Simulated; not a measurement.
## Molecular dynamics of BH$_{6}$N$_{2}$

Input file:

```yaml
crystal:
  periodic: [false, false, false]
  atoms:
    - { symbol: B, position_ang: [0.002626, -0.01101, -0.166656] }
    - { symbol: H, position_ang: [0.014903, -0.43502, 1.442796] }
    - { symbol: "N", position_ang: [1.252857, 0.082945, -0.786559] }
    - { symbol: H, position_ang: [2.114464, -0.095073, -0.289573] }
    - { symbol: H, position_ang: [1.391435, 0.331617, -1.761061] }
    - { symbol: "N", position_ang: [-1.261588, 0.205041, -0.724664] }
    - { symbol: H, position_ang: [-2.11097, 0.11076, -0.185425] }
    - { symbol: H, position_ang: [-1.423485, 0.468038, -1.691767] }
    - { symbol: H, position_ang: [0.019761, -0.6573, 2.29291] }
magnetization:
  spin_polarized: true
  initial_magnetization: 1
basis:
  gaussian: { orbitals: def2-SVP }
hamiltonian:
  xc: cam_b3lyp
md:
  timestep: 0.5
  n_steps: 200
  ensemble: nve
  temperature: 300.0
  initial_velocities: maxwell_boltzmann
  seed: 4945
```

Run as:

```bash
$ dft run input.yaml --threads 4 --pin off --max-ram 5120MiB --backend cpu --events-out ev --progress --plain --runs-dir out
```

It starts at the highest image of a converged band, a first-order saddle point between two minima.

Output, in part (one step line in 3, the closing report, with atoms numbered from 0):

```
md step     0: t =     0.00 fs  T =   300.0 K  F+E_penalty+E_count = -3748.55239982 eV  E_kin = 0.271446 eV  conserved = -3748.28095382 eV  (27 SCF iters)
md step     3: t =     1.50 fs  T =   212.8 K  F+E_penalty+E_count = -3748.47117294 eV  E_kin = 0.192575 eV  conserved = -3748.27859761 eV  (34 SCF iters)
md step     6: t =     3.00 fs  T =   172.5 K  F+E_penalty+E_count = -3748.43420279 eV  E_kin = 0.156106 eV  conserved = -3748.27809634 eV  (26 SCF iters)
md step     9: t =     4.50 fs  T =   249.0 K  F+E_penalty+E_count = -3748.50560135 eV  E_kin = 0.225306 eV  conserved = -3748.28029546 eV  (34 SCF iters)
md step    12: t =     6.00 fs  T =   187.9 K  F+E_penalty+E_count = -3748.44944234 eV  E_kin = 0.169985 eV  conserved = -3748.27945751 eV  (34 SCF iters)
md step    15: t =     7.50 fs  T =   138.2 K  F+E_penalty+E_count = -3748.40288773 eV  E_kin = 0.125034 eV  conserved = -3748.27785349 eV  (28 SCF iters)
md step    18: t =     9.00 fs  T =   237.3 K  F+E_penalty+E_count = -3748.49563720 eV  E_kin = 0.214728 eV  conserved = -3748.28090962 eV  (34 SCF iters)
md step    21: t =    10.50 fs  T =   163.1 K  F+E_penalty+E_count = -3748.42616511 eV  E_kin = 0.147533 eV  conserved = -3748.27863219 eV  (35 SCF iters)
md step    24: t =    12.00 fs  T =   134.4 K  F+E_penalty+E_count = -3748.39961092 eV  E_kin = 0.121622 eV  conserved = -3748.27798885 eV  (26 SCF iters)
md step    27: t =    13.50 fs  T =   237.9 K  F+E_penalty+E_count = -3748.49550276 eV  E_kin = 0.215287 eV  conserved = -3748.28021597 eV  (34 SCF iters)
md step    30: t =    15.00 fs  T =   208.8 K  F+E_penalty+E_count = -3748.46870142 eV  E_kin = 0.188894 eV  conserved = -3748.27980728 eV  (34 SCF iters)
md step    33: t =    16.50 fs  T =   154.0 K  F+E_penalty+E_count = -3748.41702134 eV  E_kin = 0.139343 eV  conserved = -3748.27767850 eV  (27 SCF iters)
md step    36: t =    18.00 fs  T =   262.7 K  F+E_penalty+E_count = -3748.51858854 eV  E_kin = 0.237724 eV  conserved = -3748.28086493 eV  (34 SCF iters)
md step    39: t =    19.50 fs  T =   210.0 K  F+E_penalty+E_count = -3748.46888527 eV  E_kin = 0.190020 eV  conserved = -3748.27886515 eV  (34 SCF iters)
md step    42: t =    21.00 fs  T =   174.9 K  F+E_penalty+E_count = -3748.43632194 eV  E_kin = 0.158277 eV  conserved = -3748.27804536 eV  (27 SCF iters)
md step    45: t =    22.50 fs  T =   269.5 K  F+E_penalty+E_count = -3748.52380238 eV  E_kin = 0.243874 eV  conserved = -3748.27992799 eV  (34 SCF iters)
md step    48: t =    24.00 fs  T =   263.4 K  F+E_penalty+E_count = -3748.51833848 eV  E_kin = 0.238320 eV  conserved = -3748.28001891 eV  (34 SCF iters)
md step    51: t =    25.50 fs  T =   211.3 K  F+E_penalty+E_count = -3748.46878837 eV  E_kin = 0.191203 eV  conserved = -3748.27758580 eV  (28 SCF iters)
md step    54: t =    27.00 fs  T =   328.8 K  F+E_penalty+E_count = -3748.57827262 eV  E_kin = 0.297486 eV  conserved = -3748.28078681 eV  (30 SCF iters)
md step    57: t =    28.50 fs  T =   298.6 K  F+E_penalty+E_count = -3748.54923582 eV  E_kin = 0.270186 eV  conserved = -3748.27904985 eV  (34 SCF iters)
md step    60: t =    30.00 fs  T =   268.8 K  F+E_penalty+E_count = -3748.52119426 eV  E_kin = 0.243205 eV  conserved = -3748.27798901 eV  (27 SCF iters)
md step    63: t =    31.50 fs  T =   375.3 K  F+E_penalty+E_count = -3748.61947783 eV  E_kin = 0.339562 eV  conserved = -3748.27991627 eV  (34 SCF iters)
md step    66: t =    33.00 fs  T =   383.9 K  F+E_penalty+E_count = -3748.62756802 eV  E_kin = 0.347388 eV  conserved = -3748.28017992 eV  (34 SCF iters)
md step    69: t =    34.50 fs  T =   325.6 K  F+E_penalty+E_count = -3748.57213555 eV  E_kin = 0.294643 eV  conserved = -3748.27749213 eV  (28 SCF iters)
md step    72: t =    36.00 fs  T =   439.3 K  F+E_penalty+E_count = -3748.67839478 eV  E_kin = 0.397471 eV  conserved = -3748.28092341 eV  (35 SCF iters)
md step    75: t =    37.50 fs  T =   397.2 K  F+E_penalty+E_count = -3748.63837498 eV  E_kin = 0.359379 eV  conserved = -3748.27899559 eV  (34 SCF iters)
md step    78: t =    39.00 fs  T =   359.4 K  F+E_penalty+E_count = -3748.60334336 eV  E_kin = 0.325235 eV  conserved = -3748.27810845 eV  (27 SCF iters)
md step    81: t =    40.50 fs  T =   447.5 K  F+E_penalty+E_count = -3748.68477963 eV  E_kin = 0.404896 eV  conserved = -3748.27988358 eV  (34 SCF iters)
md step    84: t =    42.00 fs  T =   443.5 K  F+E_penalty+E_count = -3748.68131756 eV  E_kin = 0.401330 eV  conserved = -3748.27998725 eV  (34 SCF iters)
md step    87: t =    43.50 fs  T =   388.0 K  F+E_penalty+E_count = -3748.62881075 eV  E_kin = 0.351054 eV  conserved = -3748.27775636 eV  (27 SCF iters)
md step    90: t =    45.00 fs  T =   474.0 K  F+E_penalty+E_count = -3748.70967995 eV  E_kin = 0.428908 eV  conserved = -3748.28077213 eV  (33 SCF iters)
md step    93: t =    46.50 fs  T =   422.2 K  F+E_penalty+E_count = -3748.66090841 eV  E_kin = 0.381973 eV  conserved = -3748.27893494 eV  (29 SCF iters)
md step    96: t =    48.00 fs  T =   379.1 K  F+E_penalty+E_count = -3748.62141702 eV  E_kin = 0.343019 eV  conserved = -3748.27839772 eV  (27 SCF iters)
md step    99: t =    49.50 fs  T =   435.4 K  F+E_penalty+E_count = -3748.67352785 eV  E_kin = 0.393960 eV  conserved = -3748.27956822 eV  (33 SCF iters)
md step   102: t =    51.00 fs  T =   432.2 K  F+E_penalty+E_count = -3748.67114175 eV  E_kin = 0.391023 eV  conserved = -3748.28011911 eV  (33 SCF iters)
md step   105: t =    52.50 fs  T =   365.3 K  F+E_penalty+E_count = -3748.60827068 eV  E_kin = 0.330495 eV  conserved = -3748.27777529 eV  (26 SCF iters)
md step   108: t =    54.00 fs  T =   441.5 K  F+E_penalty+E_count = -3748.68003324 eV  E_kin = 0.399455 eV  conserved = -3748.28057811 eV  (33 SCF iters)
md step   111: t =    55.50 fs  T =   399.0 K  F+E_penalty+E_count = -3748.64024671 eV  E_kin = 0.361056 eV  conserved = -3748.27919064 eV  (33 SCF iters)
md step   114: t =    57.00 fs  T =   343.9 K  F+E_penalty+E_count = -3748.58937984 eV  E_kin = 0.311193 eV  conserved = -3748.27818699 eV  (27 SCF iters)
md step   117: t =    58.50 fs  T =   407.6 K  F+E_penalty+E_count = -3748.64853682 eV  E_kin = 0.368829 eV  conserved = -3748.27970736 eV  (33 SCF iters)
md step   120: t =    60.00 fs  T =   399.1 K  F+E_penalty+E_count = -3748.64114867 eV  E_kin = 0.361073 eV  conserved = -3748.28007590 eV  (33 SCF iters)
md step   123: t =    61.50 fs  T =   331.6 K  F+E_penalty+E_count = -3748.57764018 eV  E_kin = 0.300047 eV  conserved = -3748.27759275 eV  (28 SCF iters)
md step   126: t =    63.00 fs  T =   422.4 K  F+E_penalty+E_count = -3748.66303868 eV  E_kin = 0.382173 eV  conserved = -3748.28086583 eV  (34 SCF iters)
md step   129: t =    64.50 fs  T =   369.2 K  F+E_penalty+E_count = -3748.61296564 eV  E_kin = 0.334058 eV  conserved = -3748.27890729 eV  (33 SCF iters)
md step   132: t =    66.00 fs  T =   331.0 K  F+E_penalty+E_count = -3748.57779591 eV  E_kin = 0.299484 eV  conserved = -3748.27831219 eV  (30 SCF iters)
md step   135: t =    67.50 fs  T =   399.6 K  F+E_penalty+E_count = -3748.64143833 eV  E_kin = 0.361578 eV  conserved = -3748.27986011 eV  (34 SCF iters)
md step   138: t =    69.00 fs  T =   383.3 K  F+E_penalty+E_count = -3748.62648425 eV  E_kin = 0.346775 eV  conserved = -3748.27970970 eV  (33 SCF iters)
md step   141: t =    70.50 fs  T =   336.9 K  F+E_penalty+E_count = -3748.58272637 eV  E_kin = 0.304815 eV  conserved = -3748.27791113 eV  (27 SCF iters)
md step   144: t =    72.00 fs  T =   422.4 K  F+E_penalty+E_count = -3748.66281533 eV  E_kin = 0.382207 eV  conserved = -3748.28060857 eV  (33 SCF iters)
md step   147: t =    73.50 fs  T =   384.9 K  F+E_penalty+E_count = -3748.62724196 eV  E_kin = 0.348230 eV  conserved = -3748.27901177 eV  (33 SCF iters)
md step   150: t =    75.00 fs  T =   353.7 K  F+E_penalty+E_count = -3748.59848212 eV  E_kin = 0.320021 eV  conserved = -3748.27846076 eV  (27 SCF iters)
md step   153: t =    76.50 fs  T =   416.4 K  F+E_penalty+E_count = -3748.65645794 eV  E_kin = 0.376780 eV  conserved = -3748.27967809 eV  (33 SCF iters)
md step   156: t =    78.00 fs  T =   407.9 K  F+E_penalty+E_count = -3748.64906654 eV  E_kin = 0.369095 eV  conserved = -3748.27997143 eV  (33 SCF iters)
md step   159: t =    79.50 fs  T =   347.1 K  F+E_penalty+E_count = -3748.59173088 eV  E_kin = 0.314036 eV  conserved = -3748.27769508 eV  (27 SCF iters)
md step   162: t =    81.00 fs  T =   437.2 K  F+E_penalty+E_count = -3748.67625003 eV  E_kin = 0.395591 eV  conserved = -3748.28065942 eV  (33 SCF iters)
md step   165: t =    82.50 fs  T =   397.3 K  F+E_penalty+E_count = -3748.63872696 eV  E_kin = 0.359527 eV  conserved = -3748.27920008 eV  (33 SCF iters)
md step   168: t =    84.00 fs  T =   352.4 K  F+E_penalty+E_count = -3748.59689349 eV  E_kin = 0.318818 eV  conserved = -3748.27807581 eV  (27 SCF iters)
md step   171: t =    85.50 fs  T =   436.3 K  F+E_penalty+E_count = -3748.67496170 eV  E_kin = 0.394787 eV  conserved = -3748.28017479 eV  (33 SCF iters)
md step   174: t =    87.00 fs  T =   405.3 K  F+E_penalty+E_count = -3748.64641266 eV  E_kin = 0.366724 eV  conserved = -3748.27968856 eV  (33 SCF iters)
md step   177: t =    88.50 fs  T =   345.2 K  F+E_penalty+E_count = -3748.58995900 eV  E_kin = 0.312307 eV  conserved = -3748.27765156 eV  (26 SCF iters)
md step   180: t =    90.00 fs  T =   443.0 K  F+E_penalty+E_count = -3748.68171673 eV  E_kin = 0.400821 eV  conserved = -3748.28089546 eV  (33 SCF iters)
md step   183: t =    91.50 fs  T =   383.1 K  F+E_penalty+E_count = -3748.62561945 eV  E_kin = 0.346670 eV  conserved = -3748.27894953 eV  (33 SCF iters)
md step   186: t =    93.00 fs  T =   341.8 K  F+E_penalty+E_count = -3748.58748955 eV  E_kin = 0.309291 eV  conserved = -3748.27819847 eV  (27 SCF iters)
md step   189: t =    94.50 fs  T =   420.7 K  F+E_penalty+E_count = -3748.66085405 eV  E_kin = 0.380692 eV  conserved = -3748.28016216 eV  (30 SCF iters)
md step   192: t =    96.00 fs  T =   385.6 K  F+E_penalty+E_count = -3748.62846005 eV  E_kin = 0.348895 eV  conserved = -3748.27956483 eV  (33 SCF iters)
md step   195: t =    97.50 fs  T =   331.4 K  F+E_penalty+E_count = -3748.57769408 eV  E_kin = 0.299826 eV  conserved = -3748.27786812 eV  (27 SCF iters)
md step   198: t =    99.00 fs  T =   418.9 K  F+E_penalty+E_count = -3748.65952736 eV  E_kin = 0.378985 eV  conserved = -3748.28054194 eV  (33 SCF iters)
md step   200: t =   100.00 fs  T =   409.0 K  F+E_penalty+E_count = -3748.65029289 eV  E_kin = 0.370086 eV  conserved = -3748.28020723 eV  (30 SCF iters)
Total energy: -3748.65043183 eV, -137.7603624433 hartree
Atom 0 at     0.188862    -0.246442    -0.441592 Å, force    -0.129218     0.215238    -0.111782 eV/Å
Atom 1 at    -2.235451    -0.234752     4.828328 Å, force     0.498822     0.369897    -0.034134 eV/Å
Atom 2 at     1.326795     0.185433    -1.142545 Å, force     0.600279    -0.878178     1.113872 eV/Å
Atom 3 at     2.270536    -0.069992    -0.817577 Å, force    -0.759324     0.211534    -0.395612 eV/Å
Atom 4 at     1.308869     0.936090    -1.800335 Å, force     0.060469     0.649268    -0.584126 eV/Å
Atom 5 at    -1.133710     0.230470    -0.567449 Å, force     0.018507    -0.323609    -0.274735 eV/Å
Atom 6 at    -1.901762    -0.349970    -0.231664 Å, force     0.182974     0.359816    -0.085932 eV/Å
Atom 7 at    -1.404185     0.868480    -1.325191 Å, force     0.026824    -0.233686     0.338733 eV/Å
Atom 8 at    -2.833544    -0.679513     4.864879 Å, force    -0.499335    -0.370280     0.033714 eV/Å
Dipole moment:    -0.031944     0.231417    -0.289474 e Å
```

All steps were run. The conserved energy stayed within 0.42 meV per atom of its start (net change 0.083 meV per atom), so the integration is sound. A run of 0.1 ps of so small a system gives no equilibrium averages.

Between its relaxed ends the band would form H2–H9 and break B1–H2. These pairs go: H2–H9 0.88 → 0.75 Å, B1–H2 1.66 → 5.80 Å. In the last frame they stand as after the step (other bonds may differ from the relaxed reactants and products). It ends as BH4N2 + H2. Pairs count as bonded within 1.25 times the sum of covalent radii (0.12 Å more for H–H).

Last frame:

```xyz
9
Properties=species:S:1:pos:R:3
B 0.189 -0.246 -0.442
H -2.236 -0.235 4.828
N 1.327 0.185 -1.143
H 2.271 -0.070 -0.818
H 1.309 0.936 -1.800
N -1.134 0.231 -0.567
H -1.902 -0.350 -0.232
H -1.404 0.869 -1.325
H -2.833 -0.679 4.865
```

The run took 3.6 min on 4 threads of Intel(R) Xeon(R) Platinum 8259CL CPU @ 2.50GHz (Skylake/Cascade Lake) (shared host), peak memory 0.2 GiB.
